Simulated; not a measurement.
# Ligand exchange: C4H8 + BH2(OH) → C4H8O + BH3

Species: C4H8 (cyclobutane) `C1CCC1`, singlet; BH2(OH), singlet; C4H8O (cyclobutanol) `OC1CCC1`, singlet; BH3 (borane) `B`, singlet. The partners trade H for OH: C–H and B–OH bonds give way to C–OH and B–H.

Shapes, held fixed at every level: PBE0-D4/def2-TZVP. Flexible molecules stand in one conformer, not always the lowest. Programs: an electronic-structure code. The zero-point and thermal change to 298 K, harmonic and unscaled (PBE0-D4/def2-TZVP), is -9.9 kJ/mol.

| level | kind | ΔH(298 K) (kJ/mol) | less CCSD(T)/CBS estimate |
| --- | --- | --- | --- |
| HF/def2-SVP | Hartree–Fock | +201.9 | -2.9 |
| SPW92/def2-TZVPP | LDA | +212.6 | +7.8 |
| B3LYP-D4/def2-TZVPP | global hybrid | +205.9 | +1.1 |
| PBE0-D4/def2-TZVPP | global hybrid | +205.2 | +0.4 |
| MP2/def2-SVP | perturbation theory | +221.3 | +16.5 |
| CCSD(T)/def2-SVP | coupled cluster or CI | +216.2 | +11.4 |
| CCSD/def2-TZVPP | coupled cluster or CI | +203.8 | -1.0 |
| CCSD(T)/CBS estimate | coupled cluster or CI | +204.8 | 0.0 |

The highest level, CCSD(T)/CBS estimate, gives ΔH(298 K) = +204.8 kJ/mol; the levels span +201.9 to +221.3. The column of differences is taken from that level and isn't an error. No measured value is set beside it here. The CBS estimate extrapolates MP2 from def2-TZVPP and def2-QZVPP and adds CCSD(T) − MP2 in the triple-zeta set, cores frozen.

Cost: 24 of the runs behind this (inputs of 4 to 13 atoms) took 0.3 s to 2.6 min of wall time each (median 2 s), on 2 to 4 threads of Arm Neoverse V2 (where recorded). Of these: CCSD(T)/def2-SVP single point (4 runs), 0.3 to 4.8 s each; PBE0-D4/def2-TZVP vibrational analysis (4 runs), 3.5 s to 2.2 min each. This isn't a like-for-like benchmark. Some hosts were shared, so the times are rough. The program was a development build.
